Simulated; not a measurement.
Final energies of chlorine in kcal/mol relative to the state "singlet", each level at its own relaxed geometry (unnamed code in def2-TZVP; open shells unrestricted; singlets unrestricted at PBE, unrestricted at r2SCAN, unrestricted at B3LYP (VWN5), unrestricted at PBE0). Multiplicity 5 is not shown (unconverged, doubtful, dissociated or too high). These are local relaxations, not a global search.

The multiplicity alone is fixed; the levels may sit in different spatial states of the open shells. CCSD(T) was run as well and is left out as doubtful (T1 = 0.051).

The structure taken as zero, at PBE0/def2-TZVP:

```xyz
2

Cl     0.9912    -0.0006    -0.0076
Cl    -0.9912     0.0006     0.0076
```
Charge 0, spin multiplicity 1.

```csv
state,ends at PBE0 as,PBE,r2SCAN,B3LYP (VWN5),PBE0
singlet,bonds of the start (D∞h),0.0,0.0,0.0,0.0
triplet,bonds of the start (D∞h),39.2,39.5,40.6,45.6
```
